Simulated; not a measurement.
The input, for the program:

```yaml
crystal:
  periodic: [false, false, false]
  atoms:
    - {symbol: B, position_ang: [0.000000, -0.075020, 0.279896]}
    - {symbol: Be, position_ang: [0.000000, -0.482064, -1.592791]}
    - {symbol: H, position_ang: [0.000000, 0.557084, 1.312896]}
basis:
  gaussian: {orbitals: 6-31G}
correlation: {method: fic_mrcisd_q, electrons: outside_noble_gas, active_space: {window: {electrons: 6, orbitals: 9}, shells: [{species: B, l: s, shell: 2}, {species: B, l: p, shell: 2}, {species: Be, l: s, shell: 2}, {species: Be, l: p, shell: 2}, {species: H, l: s, shell: 1}]}}
```

```sh
$ dft run in.yaml --threads 1 --pin off --events-out ev --progress --plain --max-ram 2393MiB
```

Output:

```
439 factors; integrals over basis functions are off by at most 1.7e-7 eV
mean field evaluation 1: about -1078.4508 eV, gradient 1.0e1 eV
mean field evaluation 2: about -1078.4470 eV, gradient 1.0e1 eV
mean field evaluation 4: about -1079.3027 eV, gradient 1.7e0 eV
mean field evaluation 8: about -1079.4289 eV, gradient 2.3e-1 eV
mean field evaluation 16: about -1078.6702 eV, gradient 9.0e-1 eV
mean field evaluation 32: about -1078.7229 eV, gradient 1.5e0 eV
mean field evaluation 64: about -1078.5666 eV, gradient 1.7e0 eV
mean field -1079.43188802 eV, -39.6683902197 hartree, gradient 2.7e-6 eV, S^2 0.000000; 8 other end points of the search recorded, 0 dependent functions left out; unrestricted orbitals would lower it
reference -1079.43188802 eV, -39.6683902197 hartree; 5, 5 occupied and 15, 15 virtual orbitals, 439 factors
state -1082.63404400 eV, -39.7860672813 hartree
contracted CI cycle   1: correlation 0.00000000 eV, 0.0000000000 hartree, residual 4.20e0 eV
contracted CI cycle   2: correlation -0.40981065 eV, -0.0150602636 hartree, residual 1.04e0 eV
contracted CI cycle   3: correlation -0.43421403 eV, -0.0159570713 hartree, residual 2.57e-1 eV
contracted CI cycle   4: correlation -0.43593750 eV, -0.0160204075 hartree, residual 8.88e-2 eV
contracted CI cycle   5: correlation -0.43613359 eV, -0.0160276137 hartree, residual 3.23e-2 eV
contracted CI cycle   6: correlation -0.43615941 eV, -0.0160285628 hartree, residual 1.01e-2 eV
contracted CI cycle   7: correlation -0.43616168 eV, -0.0160286460 hartree, residual 2.95e-3 eV
contracted CI cycle   8: correlation -0.43616188 eV, -0.0160286534 hartree, residual 9.20e-4 eV
state -1082.63404400 eV, -39.7860672813 hartree; corrected -1083.07568672 eV, -39.8022973520 hartree
Total energy: -1083.07568672 eV, -39.8022973520 hartree
Checks for a lower state left out: starts, orbital_swaps
```

Natural occupations: 1.9714 1.9546 1.2690 0.7096 0.0347 0.0248 0.0160 0.0110 0.0090.

For the same geometry and basis full CI lies 13.4 meV lower. By full CI's occupations no single determinant describes the state well.

Ran on 1 thread of Arm Neoverse V1, shared host: 4.1 s wall, 0.31 GiB peak host memory.
